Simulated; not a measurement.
Basis-set extrapolation for C5H8 (`C=C/C=C/C`) (PBE0-D4/def2-TZVP geometry, frozen core). Multiplicity 1, RHF reference.

```
                      def2-TZVPP   def2-QZVPP
                 HF  -194.035358  -194.044211
    MP2 correlation    -0.822403    -0.874209
CCSD(T) correlation    -0.907261      not run
```

Energies in hartree. Use E(X) = E(∞) + A·exp(−7.88·√X) for Hartree–Fock and E(X) = E(∞) + B·X^(−2.97) for correlation, with X = 3 and 4, and add CCSD(T) minus MP2 of the smaller set to the MP2 limit.

Problem. What is the CCSD(T) energy at the basis-set limit?

Solution. HF limit: -194.044211 + (-0.008853) × 0.13774 = -194.04543. MP2 limit: -0.874209 + (-0.051806) × 0.74074 = -0.91258. Higher-order term: -0.907261 − (-0.822403) = -0.08486. Total: -195.04287 hartree, 62.9 kcal/mol below CCSD(T)/def2-TZVPP.

Wall times of runs on this molecule (13 atoms): PBE0-D4/def2-TZVPP single point, 2.4 s; CCSD(T)/def2-TZVPP single point, 2.5 min. They ran on 4 threads of Arm Neoverse V1. The hosts were shared with other jobs. The program was a development build.
